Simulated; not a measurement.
**2H MoSe2**

These are r²SCAN+rVV10 (plane waves, PAW) values and carry that method's errors.

Cell: relaxed at this level.

```yaml
interlayer_binding_energy: 22.9 meV/Å²
layer_repeat_distance: 6.546 Å
gap_between_the_layers: 3.232 Å
```

Spin–orbit coupling is not included.

Computed values are for the static lattice.

Cost on a shared machine: around 3 core-minutes (rough).
